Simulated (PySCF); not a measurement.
Molecule: SMILES CCC[C@@H](F)Cl, C$_{4}$H$_{8}$ClF.

Molfile (atoms numbered from 1):
```
C4H8ClF
     RDKit          3D

 14 13  0  0  0  0  0  0  0  0999 V2000
   -2.2776   -0.4734   -0.1927 C   0  0  0  0  0  0  0  0  0  0  0  0
   -0.9144   -0.8808    0.3411 C   0  0  0  0  0  0  0  0  0  0  0  0
    0.2324   -0.2749   -0.4581 C   0  0  0  0  0  0  0  0  0  0  0  0
    1.5848   -0.7050    0.0494 C   0  0  1  0  0  0  0  0  0  0  0  0
    1.7180   -2.0507   -0.0473 F   0  0  0  0  0  0  0  0  0  0  0  0
    2.8952    0.0714   -0.8887 Cl  0  0  0  0  0  0  0  0  0  0  0  0
   -3.0900   -0.9212    0.3987 H   0  0  0  0  0  0  0  0  0  0  0  0
   -2.4087   -0.7966   -1.2376 H   0  0  0  0  0  0  0  0  0  0  0  0
   -2.4095    0.6201   -0.1668 H   0  0  0  0  0  0  0  0  0  0  0  0
   -0.8157   -1.9783    0.3278 H   0  0  0  0  0  0  0  0  0  0  0  0
   -0.8217   -0.5779    1.3992 H   0  0  0  0  0  0  0  0  0  0  0  0
    0.1894    0.8255   -0.4305 H   0  0  0  0  0  0  0  0  0  0  0  0
    0.1659   -0.5699   -1.5188 H   0  0  0  0  0  0  0  0  0  0  0  0
    1.7545   -0.4191    1.0996 H   0  0  0  0  0  0  0  0  0  0  0  0
  1  2  1  0
  2  3  1  0
  3  4  1  0
  4  5  1  0
  4  6  1  0
  1  7  1  0
  1  8  1  0
  1  9  1  0
  2 10  1  0
  2 11  1  0
  3 12  1  0
  3 13  1  0
  4 14  1  1
M  END
```

Spin–spin couplings on one PBE0-D3(BJ)/def2-SVP geometry, PySCF 2.14.0 with density-fitted response routines, gas phase, non-relativistic, equivalent pairs averaged (spin–dipole term only in couplings to heteroatoms); isotopes $^{13}$C, $^{1}$H, $^{19}$F; basis pcJ-1.

Q: How do the couplings (Hz) change with the functional? Times are CPU seconds on 1 thread of an Arm Neoverse V1, shared host.

A: 
```tsv
functional	functions	$^{1}J$(C4,H14)	$^{1}J$(C4,F5)	$^{1}J$(C3,H13)	$^{1}J$(C2,H10)	$^{1}J$(C3,H12)	$^{1}J$(C1,H7)	$^{1}J$(C2,H11)	core-s
HF	246	222.5	-188.5	163.5	162.9	161.8	159.7	157.0	38
LDA	246	144.6	-331.7	103.0	101.8	102.5	100.7	98.2	25
PBE	246	170.0	-341.2	123.5	122.5	122.8	120.9	118.2	33
KT2	246	182.9	-338.3	129.4	128.1	129.0	126.9	123.5	35
PBE0	246	175.9	-306.6	127.7	126.8	126.8	124.9	122.4	46
B97-2	246	168.0	-299.5	121.4	120.7	120.6	119.5	116.6	44
```
